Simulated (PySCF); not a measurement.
# A workflow on H3PO (SMILES O=[PH3])

Aim: a transition-state search (HF/CRENBL), then vibrational wavenumbers, then a reaction path (HF/CRENBL), then the energy (HF/CRENBL), then a single-point energy (r2SCANh-D3(BJ)/6-31G), then a single-point energy of H3PO. The job is set up through a Python script.

The results are computed with PySCF 2.14.0.

**1. Starting point**

H3PO: 5 atoms, total charge 0, spin state singlet. SMILES: `O=[PH3]`. The run starts from this shape.

Bond lengths: O1–P2 1.453 Å, P2–H3 1.388 Å, P2–H5 1.387 Å. Angles: O1–P2–H3 115.2°, O1–P2–H5 115.2°, H3–P2–H5 103.0°. A long bond or contact: O1–H4 1.664 Å.

**2. A transition-state search at HF/CRENBL (density fitting with aug-cc-pvtz-jkfit, core potential) (run 1)**

Contents of calc.py:

```python
from pyscf import gto, scf
from pyscf.geomopt.geometric_solver import kernel as optimise

system = gto.M(
    atom=[
    ('O', (-1.381960, -0.328270, 0.532950)),
    ('P', (-0.058510, -0.014650, 0.022530)),
    ('H', (0.807060, 0.564860, 0.939400)),
    ('H', (-0.501629, -1.617613, -0.044011)),
    ('H', (-0.030250, 0.876380, -1.039990)),
],
    max_memory=1860,
    spin=0,
    verbose=3,
    charge=0,
    ecp={'O': 'crenbl', 'P': 'crenbl'},
    basis='crenbl',
)

mf = scf.RHF(system)
mf = mf.density_fit(auxbasis='aug-cc-pvtz-jkfit')
converged, mol_eq = optimise(mf, maxsteps=60, transition=True, hessian=True)
print('converged:', converged)
print(mol_eq.tostring())

mf.reset(mol_eq)
system = mol_eq
mf.kernel()
e_tot = mf.e_tot
print('E = %.10f Eh' % e_tot)
```

Command:

```sh
$ OMP_NUM_THREADS=1 python calc.py
```

Standard output:

```text
converged SCF energy = -23.5349264195557

maxiter                   60
transition                True
----------------------------------------------------------
 Transition state optimization requested.
Custom engine selected.
Requested bond order-based connectivity but it is not available in the current engine
Bonds will be generated from interatomic distances less than 1.20 times sum of covalent radii
Creating artificial bond to isolated atom: 4-1
15 internal coordinates being used (instead of 15 Cartesians)
Internal coordinate system (atoms numbered from 1):
Distance 1-2
Distance 1-4
Distance 2-3
Distance 2-5
Angle 2-1-4
Angle 1-2-3
Angle 1-2-5
Angle 3-2-5
Dihedral 4-1-2-3
Dihedral 4-1-2-5
Translation-X 1-5
Translation-Y 1-5
Translation-Z 1-5
Rotation-A 1-5
Rotation-B 1-5
Rotation-C 1-5
> ===== Optimization Info: ====
> Job type: Transition state optimization
> Maximum number of optimization cycles: 60
> Initial / maximum trust radius (Angstrom): 0.010 / 0.030
> Convergence Criteria:
> Will converge when all 5 criteria are reached:
>  |Delta-E| < 1.00e-06
>  RMS-Grad  < 3.00e-04
>  Max-Grad  < 4.50e-04
>  RMS-Disp  < 1.20e-03
>  Max-Disp  < 1.80e-03
> === End Optimization Info ===

Geometry optimization cycle 1
Cartesian coordinates (Angstrom)
 Atom        New coordinates             dX        dY        dZ
   O  -1.381960  -0.328270   0.532950    0.000000  0.000000  0.000000
   P  -0.058510  -0.014650   0.022530    0.000000  0.000000  0.000000
   H   0.807060   0.564860   0.939400    0.000000  0.000000  0.000000
   H  -0.501629  -1.617613  -0.044011    0.000000  0.000000  0.000000
   H  -0.030250   0.876380  -1.039990    0.000000  0.000000  0.000000

WARN: Mole.unit (angstrom) is changed to Bohr

converged SCF energy = -23.5349264195568
--------------- DFRHF_Scanner gradients ---------------
         x                y                z
0 O     0.2158359999     0.0079409576    -0.0900853009
1 P    -0.1363321168     0.0293954931     0.0620834392
2 H    -0.0146220870    -0.0011135899    -0.0006924069
3 H    -0.0549698721    -0.0331277328     0.0180006754
4 H    -0.0099119240    -0.0030951281     0.0106935932
----------------------------------------------
cycle 1: E = -23.5349264196  dE = -23.5349  norm(grad) = 0.288009
>> Using Hessian data provided via params...
>> Initial Cartesian Hessian Eigenvalues
Hessian Eigenvalues:  -2.672e-01 -7.790e-02 -2.578e-02 -1.168e-08 -3.170e-10  1.272e-08  2.946e-04
 2.018e-02  5.321e-02  5.454e-02  9.119e-02  1.428e-01    .....    4.309e-01  5.789e-01  1.644e+00

== Summary of harmonic free energy analysis ==
Note: Rotational symmetry is set to 1 regardless of true symmetry
1 Imaginary Frequencies (cm^-1): 1573.728i
Note: Free energy does not include contribution from imaginary mode(s)

Free energy contributions calculated at @ 300.00 K:
Zero-point vibrational energy:                                   16.6607 kcal/mol
H   (Trans + Rot + Vib = Tot):   1.4904 +   0.8942 +   0.1959 =   2.5805 kcal/mol
S   (Trans + Rot + Vib = Tot):  37.7086 +  19.8508 +   0.8356 =  58.3950 cal/mol/K
TS  (Trans + Rot + Vib = Tot):  11.3126 +   5.9552 +   0.2507 =  17.5185 kcal/mol

Ground State Electronic Energy    : E0                        =   -23.53492642 au (    -14768.3893 kcal/mol)
Free Energy Correction (Harmonic) : ZPVE + [H-TS]_T,R,V       =     0.00274528 au (         1.7227 kcal/mol)
Gibbs Free Energy (Harmonic)      : E0 + ZPVE + [H-TS]_T,R,V  =   -23.53218114 au (    -14766.6666 kcal/mol)

Step    0 : Gradient = 1.288e-01/2.340e-01 (rms/max) Energy = -23.5349264196
Hessian Eigenvalues:  -3.396e-01 -1.571e-07 -1.392e-07 -3.475e-08  6.346e-09  1.476e-08  5.149e-08
 2.191e-02  1.204e-01  1.758e-01  2.206e-01  2.542e-01    .....    2.636e-01  2.815e-01  7.721e-01

Geometry optimization cycle 2
Cartesian coordinates (Angstrom)
 Atom        New coordinates             dX        dY        dZ
   O  -1.385556  -0.341698   0.532355   -0.003596 -0.013428 -0.000595
   P  -0.047816  -0.016596   0.017709    0.010694 -0.001946 -0.004821
   H   0.809100   0.571505   0.939206    0.002040  0.006645 -0.000194
   H  -0.513087  -1.615436  -0.038822   -0.011458  0.002177  0.005189
   H  -0.027929   0.882933  -1.039569    0.002321  0.006553  0.000421
converged SCF energy = -23.5387569622619
--------------- DFRHF_Scanner gradients ---------------
         x                y                z
0 O     0.1937173974     0.0126422573    -0.0799774103
1 P    -0.1237962217     0.0284727328     0.0566391192
2 H    -0.0130724502    -0.0015295666    -0.0009633494
3 H    -0.0481737579    -0.0361998764     0.0146382507
4 H    -0.0086749676    -0.0033855471     0.0096633898
----------------------------------------------
cycle 2: E = -23.5387569623  dE = -0.00383054  norm(grad) = 0.260051
Step    1 : Displace = 1.091e-02/1.391e-02 (rms/max) Trust = 1.000e-02 (=) Grad = 1.163e-01/2.100e-01 (rms/max) E (change) = -23.5387569623 (-3.831e-03) Quality = 0.994
Hessian Eigenvalues:  -3.676e-01 -1.571e-07 -1.393e-07 -3.477e-08  6.346e-09  1.476e-08  5.149e-08
 2.191e-02  1.204e-01  1.758e-01  2.209e-01  2.542e-01    .....    2.635e-01  2.854e-01  7.539e-01

[... 8 lines left out ...]
converged SCF energy = -23.5439898459539
[... 21 lines left out ...]
converged SCF energy = -23.5524184654781
[... 21 lines left out ...]
converged SCF energy = -23.5668864256213
[... 21 lines left out ...]
converged SCF energy = -23.5765151130621
[... 21 lines left out ...]
converged SCF energy = -23.5817358127
[... 21 lines left out ...]
converged SCF energy = -23.5840489360127
[... 21 lines left out ...]
converged SCF energy = -23.585688248899
[... 21 lines left out ...]
converged SCF energy = -23.5852538533065
[... 21 lines left out ...]
converged SCF energy = -23.5848256080705
[... 15 lines left out ...]
Geometry optimization cycle 12
Cartesian coordinates (Angstrom)
 Atom        New coordinates             dX        dY        dZ
   O  -1.552717  -0.402013   0.591219   -0.019796 -0.588358 -0.064175
   P   0.031264  -0.059295  -0.021085    0.013554  0.112582  0.006827
   H   0.886204   0.506706   0.924515   -0.198035  0.323323  0.127367
   H  -0.564020  -1.381120   0.017830    0.427608 -0.232350 -0.206543
   H   0.034232   0.823358  -1.100830   -0.224995  0.335247  0.130974
converged SCF energy = -23.5852245541976
--------------- DFRHF_Scanner gradients ---------------
         x                y                z
0 O     0.0010766773    -0.0009849181    -0.0005692934
1 P    -0.0015296179    -0.0056265616    -0.0001945580
2 H    -0.0001416693     0.0010673526    -0.0005276130
3 H     0.0002096001     0.0048066667     0.0005621915
4 H     0.0003850097     0.0007374603     0.0007292728
----------------------------------------------
cycle 12: E = -23.5852245542  dE = -0.000398946  norm(grad) = 0.00791295
Step   11 : Displace = 9.767e-03/1.537e-02 (rms/max) Trust = 8.919e-03 (x) Grad = 3.539e-03/5.834e-03 (rms/max) E (change) = -23.5852245542 (+2.930e-05) Quality = -0.243
Rejecting step - quality is lower than 0.0
Hessian Eigenvalues:  -2.821e-01 -3.605e-04 -1.556e-07 -5.363e-08  6.196e-09  1.439e-08  5.113e-08
 2.185e-02  1.312e-01  1.758e-01  2.097e-01  2.407e-01    .....    2.542e-01  2.707e-01  7.617e-01

Geometry optimization cycle 13
Cartesian coordinates (Angstrom)
 Atom        New coordinates             dX        dY        dZ
   O  -1.540284  -0.481783   0.575545    0.012433 -0.079770 -0.015674
   P   0.026804  -0.037848  -0.017124   -0.004460  0.021447  0.003961
   H   0.852261   0.541771   0.946715   -0.033944  0.035064  0.022200
   H  -0.497956  -1.403081  -0.011319    0.066064 -0.021961 -0.029150
   H  -0.006111   0.861730  -1.082929   -0.040343  0.038372  0.017901
converged SCF energy = -23.5852986922438
--------------- DFRHF_Scanner gradients ---------------
         x                y                z
0 O     0.0006455250    -0.0011464997    -0.0004473685
1 P     0.0004771409     0.0000549735    -0.0001758494
2 H     0.0001587013     0.0005616701    -0.0001729175
3 H    -0.0015765493     0.0000397397     0.0006511875
4 H     0.0002951820     0.0004901164     0.0001449479
----------------------------------------------
cycle 13: E = -23.5852986922  dE = -7.4138e-05  norm(grad) = 0.00241308
Step   12 : Displace = 4.675e-03/8.350e-03 (rms/max) Trust = 4.459e-03 (x) Grad = 1.079e-03/1.706e-03 (rms/max) E (change) = -23.5852986922 (-4.484e-05) Quality = 0.686
Hessian Eigenvalues:  -3.461e-01 -1.556e-07 -5.366e-08  6.196e-09  1.439e-08  5.113e-08  5.833e-05
 2.193e-02  1.617e-01  1.758e-01  2.123e-01  2.427e-01    .....    2.542e-01  2.711e-01  1.040e+00

Geometry optimization cycle 14
Cartesian coordinates (Angstrom)
 Atom        New coordinates             dX        dY        dZ
   O  -1.537524  -0.484855   0.573688    0.002761 -0.003072 -0.001857
   P   0.029441  -0.037131  -0.018437    0.002637  0.000717 -0.001313
   H   0.849272   0.542084   0.949848   -0.002988  0.000313  0.003134
   H  -0.495883  -1.402472  -0.011452    0.002073  0.000609 -0.000133
   H  -0.010551   0.863333  -1.082760   -0.004440  0.001604  0.000169
converged SCF energy = -23.5852961991238
--------------- DFRHF_Scanner gradients ---------------
         x                y                z
0 O     0.0000949620    -0.0001752275    -0.0000730952
1 P    -0.0000357409    -0.0000637168    -0.0000047794
2 H     0.0000480716     0.0001350001    -0.0000942514
3 H    -0.0002213706    -0.0000183181     0.0001044133
4 H     0.0001140780     0.0001222623     0.0000677127
----------------------------------------------
cycle 14: E = -23.5852961991  dE = 2.49312e-06  norm(grad) = 0.000415493
Step   13 : Displace = 2.615e-03/3.119e-03 (rms/max) Trust = 4.459e-03 (=) Grad = 1.858e-04/2.454e-04 (rms/max) E (change) = -23.5852961991 (+2.493e-06) Quality = 0.875
Hessian Eigenvalues:  -3.103e-01 -1.535e-07 -5.164e-08  6.702e-09  1.555e-08  5.818e-08  5.879e-04
 2.251e-02  1.393e-01  1.758e-01  2.110e-01  2.343e-01    .....    2.542e-01  2.680e-01  1.028e+00

Geometry optimization cycle 15
Cartesian coordinates (Angstrom)
 Atom        New coordinates             dX        dY        dZ
   O  -1.530707  -0.508424   0.568259    0.006816 -0.023569 -0.005429
   P   0.030587  -0.031913  -0.017602    0.001146  0.005218  0.000835
   H   0.836026   0.553023   0.959084   -0.013246  0.010940  0.009235
   H  -0.475034  -1.404457  -0.021801    0.020849 -0.001985 -0.010349
   H  -0.025933   0.872986  -1.077118   -0.015382  0.009652  0.005643
converged SCF energy = -23.585296133339
--------------- DFRHF_Scanner gradients ---------------
         x                y                z
0 O    -0.0000492837     0.0002659615     0.0000876445
1 P    -0.0000863413    -0.0000289021     0.0000686069
2 H    -0.0000537087    -0.0001282194     0.0001021275
3 H     0.0003076495     0.0000552706    -0.0001844798
4 H    -0.0001183158    -0.0001641106    -0.0000738992
----------------------------------------------
cycle 15: E = -23.5852961333  dE = 6.57848e-08  norm(grad) = 0.000549296
Step   14 : Displace = 2.331e-03/3.103e-03 (rms/max) Trust = 6.307e-03 (+) Grad = 2.457e-04/3.630e-04 (rms/max) E (change) = -23.5852961333 (+6.578e-08) Quality = -0.068
Not rejecting step - energy change meets convergence criteria
Hessian Eigenvalues:  -3.110e-01 -7.834e-07 -1.156e-07 -3.479e-08  8.367e-09  2.407e-08  3.019e-04
 2.275e-02  1.406e-01  1.758e-01  2.111e-01  2.348e-01    .....    2.542e-01  2.681e-01  1.029e+00

Geometry optimization cycle 16
Cartesian coordinates (Angstrom)
 Atom        New coordinates             dX        dY        dZ
   O  -1.531633  -0.508460   0.568121   -0.000926 -0.000036 -0.000138
   P   0.029630  -0.031950  -0.017724   -0.000957 -0.000038 -0.000121
   H   0.836615   0.552706   0.957891    0.000589 -0.000317 -0.001193
   H  -0.474791  -1.405112  -0.020837    0.000243 -0.000655  0.000964
   H  -0.024891   0.873966  -1.076633    0.001041  0.000980  0.000484
converged SCF energy = -23.5852966577425
--------------- DFRHF_Scanner gradients ---------------
         x                y                z
0 O    -0.0000210325     0.0000388634     0.0000127060
1 P     0.0000224961     0.0000384719     0.0000068522
2 H    -0.0000129203    -0.0000356100     0.0000187888
3 H     0.0000401479    -0.0000211794    -0.0000176410
4 H    -0.0000286912    -0.0000205459    -0.0000207060
----------------------------------------------
cycle 16: E = -23.5852966577  dE = -5.24403e-07  norm(grad) = 9.99049e-05
Step   15 : Displace = 1.189e-03/1.473e-03 (rms/max) Trust = 1.166e-03 (-) Grad = 4.472e-05/4.867e-05 (rms/max) E (change) = -23.5852966577 (-5.244e-07) Quality = 0.973
Hessian Eigenvalues:  -3.110e-01 -7.834e-07 -1.156e-07 -3.479e-08  8.367e-09  2.407e-08  3.019e-04
 2.275e-02  1.406e-01  1.758e-01  2.111e-01  2.348e-01    .....    2.542e-01  2.681e-01  1.029e+00
Converged! =D

converged: True
O          -1.53163282       -0.50846034        0.56812134
P           0.02962975       -0.03195038       -0.01772352
H           0.83661465        0.55270599        0.95789098
H          -0.47479090       -1.40511155       -0.02083664
H          -0.02489133        0.87396560       -1.07663329
converged SCF energy = -23.5852966577838
E = -23.5852966578 Eh
```

Run time: 15 s. Hardware: 1 thread of Arm Neoverse V1, shared host; peak memory 0.26 GiB.

Steps, from the record of the run:

```
step  energy from the first frame kept (eV)  largest force (eV/Å)
   0                                 0.0000               12.0336
   1                                -0.1042               10.7965
   2                                -0.2466                9.2470
   3                                -0.4760                7.1684
   4                                -0.8697                4.5877
   5                                -1.1317                3.0731
   6                                -1.2737                2.0035
   7                                -1.3367                1.2674
   8                                -1.3813                0.6027
   9                                -1.3695                0.2718
  10                                -1.3578                0.7734
  11                                -1.3687                0.3000
  12                                -1.3707                0.0877
  13                                -1.3706                0.0126
  14                                -1.3706                0.0187
  15                                -1.3706                0.0025
```

After the run. Bond lengths: O1–P2 1.734 Å, P2–H3 1.395 Å, P2–H4 1.463 Å, P2–H5 1.395 Å. Angles: O1–P2–H3 113.6°, O1–P2–H4 55.4°, O1–P2–H5 113.6°, H3–P2–H4 126.5°, H3–P2–H5 106.3°, H4–P2–H5 126.5°.

(Continued in part 2 of 4.)
